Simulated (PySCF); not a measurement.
**HS (SMILES [SH]): UM06-2X/6-31G(d) (spherical functions)**

What is the vertical doublet–quartet gap of HS at UM06-2X/6-31G* (spherical functions)? The job is set up through a Python script.

The calculation is run with PySCF 2.14.0.

12 further runs of the same task are left out: 1 that didn't finish, 11 set aside as unsound or not needed.

### 1 The molecule

HS: 2 atoms, total charge 0, spin state doublet. As SMILES, `[SH]`. The shape is that of a PBE0-D4/def2-TZVP optimisation.

Bond lengths: S1–H2 1.346 Å.

### 2 The energy at UM06-2X/6-31G(d) (spherical functions)

The input, geometry.xyz:

```xyz
2

S      0.574560    -0.187810     0.295460
H     -0.574560     0.187810    -0.295460
```

The input, job.py:

```python
from pyscf import gto, dft

molecule = gto.M(
    atom='geometry.xyz',
    basis='6-31g*',
    max_memory=1860,
    spin=1,
    verbose=3,
)

mf = dft.UKS(molecule, xc='m06-2x')
mf.grids.level = 5
mf.conv_tol = 1e-10
mf.kernel()
if not mf.converged:
    mf = mf.newton().run(mf.mo_coeff, mf.mo_occ)

etot = mf.e_tot
print(f'total energy: {etot:.8f} hartree')
```

The run is started by

```
$ OMP_NUM_THREADS=1 python job.py
```

What it wrote:

```text
WARN: HOMO -0.298081417561585 >= LUMO -0.298081417561586

converged SCF energy = -398.691101928138  <S^2> = 0.75266842  2S+1 = 2.0026666
total energy: -398.69110193 hartree
```

Wall time 3.9 s (1 thread of AMD EPYC 7R43 (Zen 3), shared host); peak memory 0.19 GiB.

### 3 The quartet

The input, input.py:

```python
from pyscf import gto, dft

mol = gto.M(
    atom='''
S    0.574560  -0.187810   0.295460
H   -0.574560   0.187810  -0.295460
''',
    spin=3,
    verbose=3,
    basis='6-31g*',
    charge=0,
    max_memory=1860,
)

calc0 = dft.UKS(mol)
calc0.xc = 'm06-2x'
calc0.conv_tol = 1e-10
calc0.grids.level = 5
calc0.kernel()
if not calc0.converged:
    calc0 = calc0.newton().run(calc0.mo_coeff, calc0.mo_occ)

e_final = calc0.e_tot
print(f'total energy: {e_final:.8f} hartree')
```

The run is started by

```
$ OMP_NUM_THREADS=1 python input.py
```

What it wrote:

```text
WARN: HOMO 0.0497301116846636 >= LUMO -0.298081653148072

WARN: HOMO -0.096586268386438 >= LUMO -0.192745661458796

WARN: HOMO -0.0820120279865622 >= LUMO -0.154788974606387

WARN: HOMO -0.0841557050809227 >= LUMO -0.151796814151409

WARN: HOMO -0.0839374439806502 >= LUMO -0.151388551970827

WARN: HOMO -0.0839496584070549 >= LUMO -0.151405670761871

WARN: HOMO -0.0839654138800727 >= LUMO -0.151403670098538

WARN: HOMO -0.0839651512315058 >= LUMO -0.151403487625525

WARN: HOMO -0.0839662004388706 >= LUMO -0.151404236951207

WARN: HOMO -0.0839661049318305 >= LUMO -0.151404145311658

converged SCF energy = -398.463203592894  <S^2> = 3.7521532  2S+1 = 4.0010764
total energy: -398.46320359 hartree
```

It took 3.3 s on 1 thread of AMD EPYC 7R43 (Zen 3), shared host; peak memory 0.19 GiB.

### 4 Results

Level: UM06-2X/6-31G* (spherical functions).

| quantity | value |
| --- | --- |
| doublet: total energy | -398.69110 Eh |
| doublet: dipole moment | 1.09 D |
| doublet: HOMO energy (highest over α and β) | -8.45 eV |
| doublet: LUMO energy (lowest over α and β) | -3.47 eV |
| doublet: ⟨S²⟩ | 0.753 |
| quartet: total energy | -398.46320 Eh |
| quartet: dipole moment | 0.66 D |
| quartet: HOMO energy (highest over α and β) | -2.28 eV |
| quartet: ⟨S²⟩ | 3.752 |
| vertical energy of the quartet above the doublet | 6.201 eV |

What this shows: At this shape the quartet lies 6.20 eV (143 kcal/mol) above the doublet.
